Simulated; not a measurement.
The input, for the program:

```yaml
crystal:
  periodic: [false, false, false]
  atoms:
    - {symbol: B, position_ang: [0.000000, 0.000000, 0.675628]}
    - {symbol: B, position_ang: [0.000000, 0.000000, -0.909454]}
    - {symbol: H, position_ang: [0.000000, 1.047868, 1.253990]}
    - {symbol: H, position_ang: [0.000000, -1.047868, 1.253990]}
basis:
  gaussian: {orbitals: 6-31G}
magnetization: {spin_polarized: false, initial_magnetization: 8}
correlation: {method: fic_mrcisd_q, electrons: outside_noble_gas, active_space: {window: {electrons: 2, orbitals: 7}}}
scf: {lower_state_search: full}
```

```sh
$ dft run in.yaml --threads 1 --pin off --events-out ev --progress --plain --max-ram 2393MiB
```

Problem. One thing in this input was set wrong on purpose, beside settings that are merely unusual. What is the gravest fault, and what does the program do?

Solution. Far too many unpaired electrons. How the run ends: stopped by an error.
```
316 factors; integrals over basis functions are off by at most 2.6e-4 eV
mean field evaluation 1: about -1344.8833 eV, gradient 1.7e1 eV
mean field evaluation 2: about -1344.8977 eV, gradient 1.7e1 eV
mean field evaluation 4: about -1347.5180 eV, gradient 7.0e-1 eV
mean field evaluation 8: about -1347.5244 eV, gradient 2.5e-4 eV
mean field evaluation 16: about -1087.3070 eV, gradient 7.7e1 eV
mean field evaluation 32: about -1347.5239 eV, gradient 1.8e-1 eV
mean field evaluation 64: about -1347.5244 eV, gradient 4.3e-4 eV
a density is far from that of the atoms, so the factors are made again for it
333 factors; integrals over basis functions are off by at most 1.9e-5 eV
mean field evaluation 96: about -1089.0732 eV, gradient 4.7e1 eV
mean field evaluation 128: about -1347.5246 eV, gradient 2.0e-6 eV
mean field evaluation 160: about -1347.5246 eV, gradient 1.6e-6 eV
mean field -1347.52461193 eV, -49.5206161034 hartree, gradient 1.6e-6 eV, S^2 20.000000; 6 other end points of the search recorded, 0 dependent functions left out
reference -1347.52461193 eV, -49.5206161034 hartree; 10, 2 occupied and 12, 20 virtual orbitals, 333 factors
Error: 2 electrons in 7 orbitals form no window around the highest filled level of the reference
```

Cost: the run behind this (4 atoms in its input) lasted 0.48 s of wall time on one thread of Arm Neoverse N1. The host was shared, so the time is rough. The program was a development build.
